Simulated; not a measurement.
## A rate constant, worked out

An elementary step of Si2H6O, closed shell (Si₂H₆O ([OH][SiH2][SiH3]) → Si₂H₄ ([SiH][SiH3]) + H₂O (still joined by a long Si–O bond); Si–O, Si–H broken or loosened, O–H formed or tightened). The start structure is the reactant molecule, and the electronic barrier above it is 3.455 eV by CCSD(T) at an estimated basis limit (MP2 extrapolated from triple and quadruple zeta, plus CCSD(T) − MP2 in triple zeta). Computed with an electronic-structure code (basis: def2-TZVPP and def2-QZVPP); correlated methods freeze the cores. Extrapolation: Hartree–Fock as exp(−7.88 √X), correlation as X^−2.97. Harmonic wavenumbers at PBE0-D4/def2-TZVP, in cm⁻¹:

Start: 102, 162, 195, 360, 418, 513, 614, 732, 779, 854, 862, 933, 934, 955, 968, 2183, 2184, 2214, 2225, 2230, 3916.

Saddle: 1526i, 93, 128, 287, 396, 447, 489, 528, 632, 711, 830, 868, 926, 942, 1086, 1888, 2127, 2197, 2211, 2226, 3805.

Question: Work out the transition-state-theory rate constant at 500 K from these numbers alone (harmonic vibrations; rotation, path degeneracy and anharmonicity left out), and the Wigner tunnelling factor. Use 1 cm⁻¹ = 1.2398 × 10⁻⁴ eV and k_B = 8.617 × 10⁻⁵ eV/K.

Answer: Zero-point energies, half the sums: start 24333/2 cm⁻¹ = 1.5085 eV; saddle, real modes only, 22817/2 cm⁻¹ = 1.4145 eV.
Barrier with zero-point energy: 3.455 + 1.4145 − 1.5085 = 3.3610 eV.
k_BT = 0.04309 eV, so the barrier is 78.01 k_BT.
Vibrational partition functions from the zero-point level, ln q = −Σ ln(1 − exp(−hν/k_BT)): start 5.143, saddle 5.134.
k = (k_BT/h) exp(ln q‡ − ln q) exp(−E0/k_BT), with log₁₀(k_BT/h in s⁻¹) = 13.02: log₁₀ k = 13.02 + (-0.009 − 78.01)/2.3026 = -20.86, so k ≈ 1 × 10^(-21) s⁻¹.
Wigner factor: 1 + (hν‡/k_BT)²/24 = 1 + (4.39)²/24 = 1.80, too large for this simple formula to be trusted. A change of 1 kcal/mol (0.043 eV) in the barrier would change k by a factor of 2.7 at this temperature.

T1 diagnostic: at most 0.016. The restricted Hartree–Fock reference is unstable towards an unrestricted one at one or more of these structures.

Losses and insertions of silylenes and their heavier kin drive the gas-phase chemistry of silicon and germanium vapour deposition.

Labels in which every atom is bracketed show which atoms are joined, not bond orders.

For scale, one of the runs: CCSD(T)/def2-TZVPP, 199 basis functions, launched by `dft run in.yaml --threads 2 --pin off --events-out ev --progress --plain --max-ram 4352MiB`. Hardware: 2 CPU threads of an Intel Xeon 6975P-C, shared host. Wall time 25 s; peak host memory 2.4 GiB.
